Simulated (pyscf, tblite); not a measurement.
Routes from H₃C–SiH(Cl)–Cl

Candidate steps break at most two bonds and form at most two. Each was searched with GFN2-xTB (tblite) first. Optimised with ωB97X-D3(BJ)/def2-SVP in PySCF. Energies: ωB97M-D3(BJ)/def2-TZVP, kcal/mol, from the reactant's lowest minimum found, singlet surface; ΔG‡ with ideal gas, 1 atm, RRHO with modes under 100 cm⁻¹ raised to 100, one conformer, R ln 2 for chiral ones without a mode under 150 cm⁻¹.

```tsv
products	type	ΔE‡	ΔE	ΔG‡ 298 K	ΔG‡ 900 K	ν‡ (cm⁻¹)
H₂C=Si(Cl)–Cl + H₂	elimination	92.6	+67.1	87.8	87.5	1368i
H₃C–SiH(Cl)–Cl	concerted two-bond exchange	116.1	0.0	111.8	112.9	992i
```

Candidates for which no direct saddle was found, with how the search ended (this doesn't prove that none exists):
- CH₄ + Cl–Si:–Cl: search ended on the saddle of another reaction

Plain bond fissions and candidates not yet searched are not listed, and one of them may be faster. Each barrier is that of the saddle found; lower ones may exist. The exchange swaps an H on C with the H on Si, so the product is the reactant again. The closed-shell reference at its saddle is unstable to symmetry breaking; treat that barrier with care.
